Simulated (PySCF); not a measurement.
## Calibrating a computed adiabatic electron affinity

These are calculated values, ωB97X-D3(BJ)/ma-def2-TZVP in PySCF (grid level 2) at geometries from PBE0-D3(BJ)/ma-def2-SVP. The prefix ma- adds one diffuse s and one diffuse p function on all atoms but H. Zero-point energies come from unscaled PBE0-D3(BJ)/ma-def2-SVP harmonic frequencies.

```
                                      molecule  computed / eV  measured / eV
                       `[CH3]` (CH3•, doublet)           0.04           0.08
                      `C[NH]` (CH4N•, doublet)           0.36              ?
   methyleneamidogen, `C=[N]` (CH2N•, doublet)           0.48           0.51
      cyanoethyl, `C[CH]C#N` (C3H4N•, doublet)           1.25           1.77
                        `N#C/C=C/C#N` (C4H2N2)           1.50           1.25
                  `[CH2]C#N` (C2H2N•, doublet)           1.57           1.54
 n-propoxy radical, `CCC[O]` (C3H7O•, doublet)           1.58           1.79
vinyloxy radical, `[CH2]C=O` (C2H3O•, doublet)           1.78           1.82
```

Task: Fit a straight line to the complete rows and predict the measured value of methylamidogen, `C[NH]` (CH4N•, doublet).

Result: measured = 0.084 + 0.9965·computed (7 points, rms 0.22 eV, correlation 0.940). At 0.36 this gives 0.44 eV; the measured value is 0.50 eV, so the fit is off by 0.06.

Measured values: NIST Chemistry WebBook, evaluated or the median of agreeing entries.

cyanoethyl: the gap is larger than usual, and may come from another state, site, conformer or species, from an onset or band maximum that doesn't mark the energy named, from the functional or basis, or from an outlying measurement.

(methylamidogen) Hardware: 1 thread of Arm Neoverse V2, shared with other jobs. Command: `OMP_NUM_THREADS=1 python redox_run.py task.json out`. Structures, frequencies and single points: 54 s.
